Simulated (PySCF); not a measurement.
Species: N-ethylacetamide (`CC(NCC)=O`). The columns A, B, C and D hold Mulliken, IAO, Hirshfeld and ESP-fitted charges (e) of one PBE0/pcSseg-1 density (PySCF), in a shuffled order. Coordinates in Å (GFN2-xTB); the density's dipole moment is (-0.54, -3.63, 1.04) D.

| atom | x | y | z | A | B | C | D |
| --- | --- | --- | --- | --- | --- | --- | --- |
| C1 | -2.184 | -0.205 | 0.236 | -0.289 | -0.426 | -0.121 | -0.348 |
| C2 | -1.202 | -0.046 | -0.920 | -0.044 | -0.153 | -0.017 | +0.430 |
| N3 | 0.155 | -0.332 | -0.513 | -0.512 | -0.348 | -0.107 | -0.748 |
| C4 | 1.128 | 0.608 | -0.472 | +0.364 | +0.435 | +0.174 | +0.780 |
| C5 | 2.450 | 0.081 | 0.053 | -0.276 | -0.482 | -0.126 | -0.632 |
| O6 | 0.957 | 1.751 | -0.833 | -0.437 | -0.506 | -0.295 | -0.570 |
| H7 | -2.175 | -1.227 | 0.611 | +0.101 | +0.133 | +0.037 | +0.079 |
| H8 | -1.920 | 0.467 | 1.049 | +0.120 | +0.148 | +0.042 | +0.102 |
| H9 | -3.191 | 0.031 | -0.097 | +0.117 | +0.146 | +0.047 | +0.074 |
| H10 | -1.201 | 0.985 | -1.280 | +0.144 | +0.172 | +0.045 | +0.001 |
| H11 | -1.482 | -0.711 | -1.744 | +0.120 | +0.135 | +0.040 | -0.033 |
| H12 | 0.345 | -1.256 | -0.159 | +0.186 | +0.261 | +0.130 | +0.358 |
| H13 | 2.333 | -0.271 | 1.075 | +0.130 | +0.156 | +0.049 | +0.164 |
| H14 | 2.796 | -0.744 | -0.566 | +0.132 | +0.157 | +0.049 | +0.163 |
| H15 | 3.186 | 0.879 | 0.031 | +0.143 | +0.172 | +0.053 | +0.178 |

Question: Which column most likely holds the ESP-fitted charges?

Answer: D. Σ q r misses the density's dipole by 0.01 D (D), 0.23 D (B), 0.86 D (A), 1.14 D (C). Charges fitted to the outside potential are the only set here that is tied to the molecule's multipoles.

Question: And the Hirshfeld charges?

Answer: C. The mean sizes are 0.089 e (C), 0.208 e (A), 0.255 e (B), 0.311 e (D), and Hirshfeld charges are commonly the smallest of these schemes.

As computed, A = Mulliken, B = IAO, C = Hirshfeld, D = ESP-fitted. Hydrogens on carbon: Mulliken +0.10 to +0.14, IAO +0.13 to +0.17, Hirshfeld +0.04 to +0.05, ESP-fitted -0.03 to +0.18 e.

The IAO scheme projects the occupied orbitals on a minimal set of polarised atomic orbitals and counts the electrons in each atom's part of it. The ESP scheme fits charges at the nuclei, held to the total charge, to the electrostatic potential on points at 1.4 to 2.0 times the van der Waals radii.

Isolated species at its GFN2-xTB geometry (one conformer only).

The values belong to the conformer `[CH3:1][CH2:2][NH:3][C:4]([CH3:5])=[O:6]`: C1–C2–N3–C4 -113°, C2–N3–C4–C5 177°.

Run time: the PBE0/pcSseg-1 NMR shielding run behind this (15 atoms in its input) took 16 s of wall time on one thread (processor not recorded).
